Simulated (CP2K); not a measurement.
# RM1 run of C2H4FO (SMILES [O]CCF)

Aim: the energy change on altering one bond length of C2H4FO at RM1, from 2 runs. 

The results are computed with CP2K 2026.2.

4 further runs of the same task are left out: 2 that didn't finish, 2 set aside as unsound or not needed.

**1. The system as given**

The species is C2H4FO (8 atoms), meant as a doublet with charge 0. SMILES: `[O]CCF`. The shape is that of a PBE0-D4/def2-TZVP optimisation. This is one conformer, not always the lowest.

Bond lengths: O1–C2 1.356 Å, C2–C3 1.510 Å, C3–F4 1.380 Å, C2–H5 1.108 Å, C2–H6 1.105 Å, C3–H7 1.094 Å, C3–H8 1.095 Å. Some angles: O1–C2–C3 115.7°, C2–C3–F4 109.8°, O1–C2–H5 107.0°, O1–C2–H6 109.1°, C3–C2–H5 109.9°, C3–C2–H6 110.7°, C2–C3–H7 110.3°, C2–C3–H8 110.7°, F4–C3–H7 108.2°, F4–C3–H8 108.1°.

**2. Energy and gradient at RM1**

File calc.inp:

```
&GLOBAL
    PROJECT calc
    RUN_TYPE ENERGY_FORCE
    PRINT_LEVEL MEDIUM
&END

&FORCE_EVAL
    METHOD QUICKSTEP
    &DFT
        CHARGE 0
        MULTIPLICITY 2
        UKS T
        &QS
            METHOD RM1
            EPS_DEFAULT 1.0E-10
            &SE
                &COULOMB
                    CUTOFF [angstrom] 50
                    RC_RANGE [angstrom] 0
                &END
                &EXCHANGE
                    CUTOFF [angstrom] 50
                    RC_RANGE [angstrom] 0
                &END
            &END
        &END
        &POISSON
            PERIODIC NONE
            POISSON_SOLVER ANALYTIC
        &END
        &SCF
            SCF_GUESS ATOMIC
            EPS_SCF 1.0E-07
            MAX_SCF 80
            &DIAGONALIZATION
                ALGORITHM STANDARD
            &END
            &MIXING
                METHOD DIRECT_P_MIXING
                ALPHA 0.4
            &END
        &END
        &PRINT
            &MOMENTS
                PERIODIC F
                REFERENCE COM
                MAX_MOMENT 1
            &END
            &MO ON
                ENERGIES T
                OCCUPATION_NUMBERS T
                NDIGITS 6
                &EACH
                    QS_SCF 0
                &END
                ADD_LAST NUMERIC
            &END
            &HIRSHFELD OFF
            &END
        &END
    &END
    &SUBSYS
        ! box in angstrom
        &CELL
            ABC [angstrom] 12 12.7 12.8
            PERIODIC NONE
        &END
        &COORD
            SCALED T
            O    0.41677083   0.60448819   0.50116406
            C    0.51139583   0.55110236   0.52473438
            C    0.51125417   0.43547244   0.49723438
            F    0.51849583   0.42345669   0.39033594
            H    0.52584583   0.56103937   0.60966406
            H    0.58322917   0.59140157   0.48835938
            H    0.43392083   0.39844882   0.52363281
            H    0.58274583   0.39551181   0.53271875
        &END
    &END
    &PRINT
        &FORCES ON
        &END
    &END
&END
```

On the command line:

```bash
OMP_NUM_THREADS=1 cp2k.psmp -i calc.inp -o calc.out
```

The program printed, cut to the lines that bear on the results:

```text
CP2K| version string:                                       CP2K version 2026.2
[...]
 GLOBAL| Method name                                                        CP2K
[...]
 GLOBAL| Run type                                                   ENERGY_FORCE
[...]
                             - Atoms:                                          8
[...]
                             - Spherical basis functions:                     20
[...]
 Number of electrons:                                                         13
[...]
     1 P_Mix/Diag. 0.40E+00    0.0     0.39984863       -35.2379316563 -3.52E+01
[...]
    38 DIIS/Diag.  0.36E-07    0.0     0.00000007       -40.7796854632 -4.26E-14
  *** SCF run converged in    38 steps ***
  Core-core repulsion energy [eV]:                           1652.23244962142439
  Core Hamiltonian energy [eV]:                             -1822.64810145344359
  Two-electron integral energy [eV]:                        -1878.51204571563130
  Electronic energy [eV]:                                   -2761.90412431125924
  Total energy [eV]:                                        -1109.67167468983484
  Atomic reference energy [eV]:                              1107.47373132191319
  Heat of formation [kcal/mol]:                               -50.68578218358823
[...]
 SE_DIPOLE| Moment [Debye]         -1.55747196       0.44622313      -2.32867381
 SE_DIPOLE| Derivative [a.u.]       0.00000000       0.00000000       0.00000000
 ENERGY| Total FORCE_EVAL ( QS ) energy [hartree]            -40.779685463239382
 FORCES| Atomic forces [hartree/bohr]
 FORCES|   Atom     x               y               z               |f|
 FORCES|      1  1.46469159E-02 -1.37915792E-02  1.80972981E-03   2.01993793E-02
 FORCES|      2 -1.26012454E-02  2.88430784E-02  2.63582762E-03   3.15857902E-02
 FORCES|      3 -4.50261836E-03 -1.26706759E-02 -4.58939664E-02   4.78233808E-02
 FORCES|      4 -1.72275003E-03  2.41504118E-03  3.03016914E-02   3.04465563E-02
 FORCES|      5 -9.86735154E-05  2.70448641E-03  8.55286460E-03   8.97081245E-03
 FORCES|      6  5.69546830E-03  7.33553942E-03 -4.88220178E-03   1.04921109E-02
 FORCES|      7 -7.93648232E-03 -8.26739506E-03  3.43338778E-03   1.19635164E-02
 FORCES|      8  6.51938538E-03 -6.56849527E-03  4.04266701E-03   1.00990431E-02
 FORCES| Sum     6.38378239E-16  3.60822483E-16  1.37390099E-15
 FORCES| Total atomic force                                       1.55734504E-15
[...]
```

It took 0.97 s on 1 thread of Intel Xeon 6975P-C (Granite Rapids), shared host; peak memory 0.18 GiB.

**3. The distorted shape at the same level**

File mol.inp:

```
&FORCE_EVAL
   METHOD QS
   &DFT
      MULTIPLICITY 2
      UKS T
      &QS
         METHOD RM1
         EPS_DEFAULT 1.0E-10
         &SE
            &COULOMB
               CUTOFF [angstrom] 50
               RC_RANGE [angstrom] 0
            &END
            &EXCHANGE
               CUTOFF [angstrom] 50
               RC_RANGE [angstrom] 0
            &END
         &END
      &END
      &POISSON
         PERIODIC NONE
         POISSON_SOLVER ANALYTIC
      &END
      &SCF
         SCF_GUESS ATOMIC
         EPS_SCF 1.0E-07
         MAX_SCF 80
         &DIAGONALIZATION
            ALGORITHM STANDARD
         &END
         &MIXING
            METHOD DIRECT_P_MIXING
            ALPHA 0.4
         &END
      &END
      &PRINT
         &MOMENTS
            PERIODIC F
            REFERENCE COM
            MAX_MOMENT 1
         &END
         &MO ON
            ENERGIES T
            OCCUPATION_NUMBERS T
            NDIGITS 6
            &EACH
               QS_SCF 0
            &END
            ADD_LAST NUMERIC
         &END
         &HIRSHFELD OFF
         &END
      &END
   &END
   &SUBSYS
      &CELL
         ABC 12.1 12.7 12.8
         PERIODIC NONE
      &END
      &COORD
         SCALED T
         O    0.41415372   0.60648598   0.50116406
         C    0.50799669   0.55310016   0.52473438
         C    0.50785620   0.43747024   0.49723438
         F    0.51503802   0.42545449   0.39033594
         H    0.52232727   0.56303717   0.60966406
         H    0.57923636   0.59339937   0.48835938
         H    0.43116198   0.40044661   0.52363281
         H    0.58584628   0.39351402   0.53626680
      &END
   &END
   &PRINT
      &FORCES ON
      &END
   &END
&END

&GLOBAL
   PROJECT_NAME mol
   RUN_TYPE ENERGY_FORCE
   PRINT_LEVEL MEDIUM
&END
```

On the command line:

```bash
OMP_NUM_THREADS=1 cp2k.psmp mol.inp > mol.out
```

The program printed, cut to the lines that bear on the results:

```text
CP2K| version string:                                       CP2K version 2026.2
[...]
 GLOBAL| Method name                                                        CP2K
[...]
 GLOBAL| Run type                                                   ENERGY_FORCE
[...]
                             - Atoms:                                          8
[...]
                             - Spherical basis functions:                     20
[...]
 Number of electrons:                                                         13
[...]
     1 P_Mix/Diag. 0.40E+00    0.0     0.39972409       -35.2794402225 -3.53E+01
[...]
    34 DIIS/Diag.  0.28E-07    0.0     0.00000004       -40.7757627208  1.42E-14
  *** SCF run converged in    34 steps ***
  Core-core repulsion energy [eV]:                           1645.88366201320923
  Core Hamiltonian energy [eV]:                             -1821.87753444096234
  Two-electron integral energy [eV]:                        -1867.14211802561022
  Electronic energy [eV]:                                   -2755.44859345376744
  Total energy [eV]:                                        -1109.56493144055821
  Atomic reference energy [eV]:                              1107.47373132191319
  Heat of formation [kcal/mol]:                               -48.22422418288541
[...]
 ENERGY| Total FORCE_EVAL ( QS ) energy [hartree]            -40.775762720837172
 FORCES| Atomic forces [hartree/bohr]
 FORCES|   Atom     x               y               z               |f|
 FORCES|      1  1.46117553E-02 -1.40960055E-02  1.72854438E-03   2.03761780E-02
 FORCES|      2 -1.06941358E-02  2.58912161E-02  2.97578773E-03   2.81704619E-02
 FORCES|      3  3.18908117E-02 -3.38689847E-02 -2.81967001E-02   5.43983997E-02
 FORCES|      4 -9.51301289E-04  2.19496705E-03  3.33898561E-02   3.34754439E-02
 FORCES|      5 -2.67463453E-05  2.43602339E-03  8.37727569E-03   8.72431507E-03
 FORCES|      6  5.67757504E-03  7.12691927E-03 -4.80761176E-03   1.03024739E-02
 FORCES|      7 -5.65445313E-03 -8.86227399E-03  3.89371747E-03   1.12104316E-02
 FORCES|      8 -3.48535054E-02  1.91781383E-02 -1.73608696E-02   4.34046959E-02
 FORCES| Sum    -1.94289029E-16  5.27355937E-16  4.02455846E-16
 FORCES| Total atomic force                                       6.91247582E-16
[...]
```

Wall time 0.99 s (1 thread of Intel Xeon 6975P-C (Granite Rapids), shared host); peak memory 0.18 GiB.

**4. Results**

At RM1:

| quantity | value |
| --- | --- |
| first shape: total energy | -40.77969 Eh |
| first shape: dipole moment | 2.84 D |
| first shape: HOMO energy (highest over α and β) | -11.07 eV |
| first shape: heat of formation at this unrelaxed shape | -50.7 kcal/mol |
| first shape: largest force on an atom | 2.459 eV/Å |
| distorted shape: total energy | -40.77576 Eh |
| distorted shape: dipole moment | 2.85 D |
| distorted shape: HOMO energy (highest over α and β) | -11.06 eV |
| distorted shape: heat of formation at this unrelaxed shape | -48.2 kcal/mol |
| distorted shape: largest force on an atom | 2.797 eV/Å |
| energy change with the C3–H8 bond stretched from 1.095 to 1.205 Å | 0.107 eV |

In words: With the C3–H8 bond stretched from 1.095 to 1.205 Å the energy rises by 0.11 eV (10.3 kJ/mol). The first shape isn't relaxed at this level, so the change isn't measured from a minimum. The largest force (first shape) is 2.46 eV/Å: the shape isn't a stationary point for this species at this level.
